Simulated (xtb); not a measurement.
**One shape, several levels: C3H6NO (SMILES COC(C)=[N])**

Wanted: a comparison of 3 runs (GFN2-xTB, GFN0-xTB, GFN1-xTB) of C3H6NO. 

Program for the calculation: xtb 6.7.1.

6 further runs of the same task are left out: 2 that didn't finish, 4 set aside as unsound or not needed.

## Step 1: The molecule

C3H6NO has 11 atoms, charge 0, and is taken as a doublet. SMILES: `COC(C)=[N]`. The shape is that of a GFN2-xTB optimisation. This is one conformer, not always the lowest.

Bond lengths: C1–O2 1.416 Å, O2–C3 1.349 Å, C3–C4 1.524 Å, C3–N5 1.233 Å, C1–H6 1.088 Å, C1–H7 1.093 Å, C1–H8 1.093 Å, C4–H9 1.087 Å, C4–H10 1.088 Å, C4–H11 1.085 Å. Some angles: C1–O2–C3 115.6°, O2–C3–C4 110.7°, O2–C3–N5 128.7°, C4–C3–N5 120.6°, O2–C1–H6 106.1°, O2–C1–H7 110.7°, O2–C1–H8 110.7°, C3–C4–H9 108.1°, C3–C4–H10 108.1°, C3–C4–H11 110.2°.

## Step 2: Energy and gradient at GFN2-xTB (run 1)

start.xyz

```xyz
11

C     -1.190110     1.206030     0.761720
O     -0.104780     0.299530     0.696180
C      0.112500    -0.264560    -0.509560
C      1.312300    -1.203230    -0.456260
N     -0.514090    -0.104680    -1.559330
H     -1.244750     1.536740     1.796840
H     -1.020950     2.059060     0.099150
H     -2.121740     0.714010     0.469610
H      1.144460    -1.920030     0.343820
H      2.196290    -0.609250    -0.235540
H      1.430880    -1.713630    -1.406630
```

Started as:

```console
$ xtb start.xyz --uhf 1 --json --gfn2 --grad | tee out.txt
```

Standard output:

```text
* xtb version 6.7.1
[...]
          :  # basis functions                  26          :
[...]
          :  # electrons                        29          :
[...]
          :  Hamiltonian                  GFN2-xTB          :
[...]
          :  net charge                          0          :
          :  unpaired electrons                  1          :
[...]
   *** convergence criteria satisfied after 10 iterations ***
[...]
         ::                     SUMMARY                     ::
         :::::::::::::::::::::::::::::::::::::::::::::::::::::
         :: total energy             -16.370494746456 Eh    ::
         :: gradient norm              0.000561983493 Eh/a0 ::
         :: HOMO-LUMO gap              4.625315611125 eV    ::
         ::.................................................::
         :: SCC energy               -16.560446626699 Eh    ::
         :: -> isotropic ES            0.027289461465 Eh    ::
         :: -> anisotropic ES          0.001365023291 Eh    ::
         :: -> anisotropic XC          0.013400781475 Eh    ::
         :: -> dispersion             -0.004940589807 Eh    ::
         :: repulsion energy           0.189951880243 Eh    ::
         :: add. restraining           0.000000000000 Eh    ::
         :: total charge               0.000000000019 e     ::
         :::::::::::::::::::::::::::::::::::::::::::::::::::::
[...]
        15        1.0000           -0.3773633             -10.2686 (HOMO)
        16                         -0.2073860              -5.6433 (LUMO)
[...]
     #   Z          covCN         q      C6AA      α(0)
     1   6 C        3.657     0.037    20.228     6.455
     2   8 O        1.705    -0.261    18.333     5.781
     3   6 C        2.774     0.256    22.688     7.801
     4   6 C        3.757    -0.109    22.633     6.783
     5   7 N        0.917    -0.321    28.209     7.678
     6   1 H        0.925     0.065     2.139     2.287
     7   1 H        0.924     0.052     2.290     2.366
     8   1 H        0.924     0.053     2.281     2.362
     9   1 H        0.925     0.077     2.011     2.218
    10   1 H        0.925     0.077     2.015     2.220
    11   1 H        0.925     0.073     2.053     2.241
[...]
          | TOTAL ENERGY              -16.370494746456 Eh   |
          | GRADIENT NORM               0.000561983493 Eh/α |
          | HOMO-LUMO GAP               4.625315611125 eV   |
           -------------------------------------------------
[...]
```

Standard error:

```text
normal termination of xtb
```

Wall time 0.025 s (1 thread of AMD EPYC 9R45 (Zen 5), shared host).

## Step 3: Energy and gradient at GFN0-xTB (run 2)

.CHRG

```
0
```

.UHF

```
1
```

geom.xyz

```xyz
11
C3H6NO
C     -1.19011000     1.20603000     0.76172000
O     -0.10478000     0.29953000     0.69618000
C      0.11250000    -0.26456000    -0.50956000
C      1.31230000    -1.20323000    -0.45626000
N     -0.51409000    -0.10468000    -1.55933000
H     -1.24475000     1.53674000     1.79684000
H     -1.02095000     2.05906000     0.09915000
H     -2.12174000     0.71401000     0.46961000
H      1.14446000    -1.92003000     0.34382000
H      2.19629000    -0.60925000    -0.23554000
H      1.43088000    -1.71363000    -1.40663000
```

Started as:

```console
$ xtb geom.xyz --grad --gfn 0 | tee xtb.out
```

Standard output:

```text
* xtb version 6.7.1
[...]
          :  # basis functions                  32          :
[...]
          :  # electrons                        29          :
[...]
 Zeroth order Hamiltonian       ...        0 min,  0.000 sec ( 14.437%)
[...]
         ::                     SUMMARY                     ::
         :::::::::::::::::::::::::::::::::::::::::::::::::::::
         :: total energy             -15.841311376065 Eh    ::
         :: gradient norm              0.058189050967 Eh/a0 ::
         :: HOMO-LUMO gap              4.628341236230 eV    ::
         ::.................................................::
         :: H0 energy                -15.903498864563 Eh    ::
         :: repulsion energy           0.195886625205 Eh    ::
         :: electrostat energy        -0.094657775143 Eh    ::
         :: -> Gsolv                   0.000000000000 Eh    ::
         ::    -> Gsasa                0.000000000000 Eh    ::
         ::    -> Gshift               0.000000000000 Eh    ::
         :: dispersion energy         -0.002439242380 Eh    ::
         :: short-range corr.         -0.036602119183 Eh    ::
         :: add. restraining           0.000000000000 Eh    ::
         :: total charge               0.000000000000 e     ::
         :::::::::::::::::::::::::::::::::::::::::::::::::::::
[...]
        15        1.0077           -0.4099908             -11.1564 (HOMO)
        16                         -0.2399023              -6.5281 (LUMO)
[...]
     #   Z          covCN         q      C6AA      α(0)
     1   6 C        3.657    -0.056    24.416     7.171
     2   8 O        1.705    -0.419    21.041     6.206
     3   6 C        2.774     0.784    16.049     6.540
     4   6 C        3.757    -0.496    35.744     8.626
     5   7 N        0.917    -0.793    43.135     9.502
     6   1 H        0.925     0.117     1.641     2.003
     7   1 H        0.924     0.140     1.462     1.891
     8   1 H        0.924     0.143     1.437     1.874
     9   1 H        0.925     0.180     1.206     1.717
    10   1 H        0.925     0.180     1.205     1.717
    11   1 H        0.925     0.219     1.006     1.568
[...]
          | TOTAL ENERGY              -15.841311376065 Eh   |
          | GRADIENT NORM               0.058189050967 Eh/α |
          | HOMO-LUMO GAP               4.628341236230 eV   |
           -------------------------------------------------
[...]
```

Standard error:

```text
normal termination of xtb
```

It took 0.025 s on 1 thread of AMD EPYC 9R45 (Zen 5), shared host.

## Step 4: Energy and forces at GFN1-xTB (run 3)

geom.xyz is that of step 3.

Started as:

```console
$ xtb geom.xyz --json --gfn 1 --grad -u 1 | tee out.txt
```

Standard output:

```text
* xtb version 6.7.1
[...]
          :  # basis functions                  32          :
[...]
          :  # electrons                        29          :
[...]
          :  Hamiltonian                  GFN1-xTB          :
[...]
          :  net charge                          0          :
          :  unpaired electrons                  1          :
[...]
   *** convergence criteria satisfied after 9 iterations ***
[...]
         ::                     SUMMARY                     ::
         :::::::::::::::::::::::::::::::::::::::::::::::::::::
         :: total energy             -17.383142131041 Eh    ::
         :: gradient norm              0.017946553656 Eh/a0 ::
         :: HOMO-LUMO gap              4.254094321756 eV    ::
         ::.................................................::
         :: SCC energy               -17.566647977225 Eh    ::
         :: -> electrostatic           0.051726268875 Eh    ::
         :: repulsion energy           0.186542743688 Eh    ::
         :: dispersion energy         -0.003036897504 Eh    ::
         :: halogen bond corr.         0.000000000000 Eh    ::
         :: add. restraining           0.000000000000 Eh    ::
         :: total charge               0.000000000000 e     ::
         :::::::::::::::::::::::::::::::::::::::::::::::::::::
[...]
        15        1.0000           -0.3868039             -10.5255 (HOMO)
        16                         -0.2304688              -6.2714 (LUMO)
[...]
     #   Z sym  total        # sym  WBO       # sym  WBO       # sym  WBO
 ---------------------------------------------------------------------------
     1   6 C    3.895 --     6 H    0.986     7 H    0.981     8 H    0.981
                             2 O    0.919
     2   8 O    2.162 --     3 C    1.039     1 C    0.919     5 N    0.144
     3   6 C    3.905 --     5 N    1.914     2 O    1.039     4 C    0.923
     4   6 C    3.983 --    11 H    0.987     9 H    0.973    10 H    0.971
                             3 C    0.923     5 N    0.102
     5   7 N    2.228 --     3 C    1.914     2 O    0.144     4 C    0.102
     6   1 H    1.015 --     1 C    0.986
     7   1 H    1.009 --     1 C    0.981
     8   1 H    1.009 --     1 C    0.981
     9   1 H    1.003 --     4 C    0.973
    10   1 H    1.003 --     4 C    0.971
    11   1 H    1.005 --     4 C    0.987
[...]
          | TOTAL ENERGY              -17.383142131041 Eh   |
          | GRADIENT NORM               0.017946553656 Eh/α |
          | HOMO-LUMO GAP               4.254094321756 eV   |
           -------------------------------------------------
[...]
```

Standard error:

```text
normal termination of xtb
```

It took 0.025 s on 1 thread of AMD EPYC 9R45 (Zen 5), shared host.

## Step 5: The series

```
run     level  energy (Eh)  dipole moment (D)  HOMO energy (eV)  LUMO energy (eV)  wall time
  1  GFN2-xTB   -16.370495               2.46            -10.27             -5.64    0.025 s
  2  GFN0-xTB   -15.841311               6.21            -11.16             -6.53    0.025 s
  3  GFN1-xTB   -17.383142               2.22            -10.53             -6.27    0.025 s
```

## Step 6: Summary of results

| quantity | value |
| --- | --- |
| run 3: total energy | -17.38314 Eh |
| run 3: dipole moment | 2.22 D |
| run 3: HOMO energy (partly filled) | -10.53 eV |
| run 3: LUMO energy | -6.27 eV |
| run 3: dispersion energy | -7.97 kJ/mol |
| run 3: largest force on an atom | 0.699 eV/Å |

What this shows: The dipole moment (its size) runs from 2.22 D (GFN1-xTB) to 6.21 D (GFN0-xTB). Force-field and semi-empirical energies have zeros of their own, so their totals don't compare. All runs together took 0.075 s, the longest 0.025 s.
